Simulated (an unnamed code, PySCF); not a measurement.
Gas-phase reaction (SMILES): NN (N2H4) → 2 [NH2] (NH2); the N-N bond at the site shown breaks (other sites are not compared here).

Each molecule is optimised on its own at B3LYP-D3(BJ)/def2-TZVP (unnamed code), one conformer each, not searched for the lowest. Cores are frozen in the correlated levels unless marked. Open shells are spin-unrestricted. No spin-orbit coupling. Non-relativistic. CBS marks a two-point X^-3 extrapolation of the correlation energy; Hartree-Fock from the larger set. Thermal terms are rigid-rotor harmonic-oscillator values from B3LYP-D3(BJ) frequencies (unnamed code or PySCF) at 298.15 K and 1 atm. 1 Eh = 627.5095 kcal/mol. Electronic entropy comes from spin alone.

| species | E, CCSD(T)/CBS(def2-TZVPPD,def2-QZVPPD) (unnamed code) (Eh) | E, PBE/def2-TZVPD (unnamed code) (Eh) | H - E (Eh) | G - E (Eh) |
|---|---|---|---|---|
| NN (N2H4) | -111.75736 | -111.78241 | 0.05736 | 0.03121 |
| [NH2] (NH2) | -55.82062 | -55.83093 | 0.02268 | 0.00058 |

Question: Work out ΔE and ΔH, ΔG, ΔS and the equilibrium constant at 298.15 K at the first level, then ΔH at the second.

Answer: 
1. ΔE = [2×(-55.82062)] - [(-111.75736)] = 0.11612 Eh = 72.9 kcal/mol at CCSD(T)/CBS(def2-TZVPPD,def2-QZVPPD).
2. The terms H - E add up to -0.01200 Eh, so ΔH = (0.11612 + (-0.01200))×627.5095 = 65.3 kcal/mol.
3. The terms G - E add up to -0.03005 Eh, so ΔG = 54.0 kcal/mol, and ΔS = (-0.01200 - (-0.03005))×627509.5/298.15 = 38.0 cal/(mol K).
4. log10 K = -ΔG/(RT ln 10) = -39.6, with RT ln 10 = 1.3642 kcal/mol.
5. With ΔH and ΔS taken as constant, ΔG changes sign near ΔH/ΔS = 1720 K, a rough figure that leaves out heat capacities.
6. At PBE/def2-TZVPD the same steps give ΔE = 75.6 and ΔH = 68.1 kcal/mol, a shift of +2.8 from the first level.
7. Tabulated enthalpies of formation (NN (N2H4) 22.8 kcal/mol, ATcT 1.112; [NH2] (NH2) 45.1 kcal/mol, G2/97 table) give ΔH = 67.4, so the errors are -2.1 and +0.7 kcal/mol; the tables hold anharmonic motion, scalar relativity, and any other conformers, which both levels lack, and core correlation, which the frozen-core level lacks. G2/97 and CRC values are older and not checked against later work.
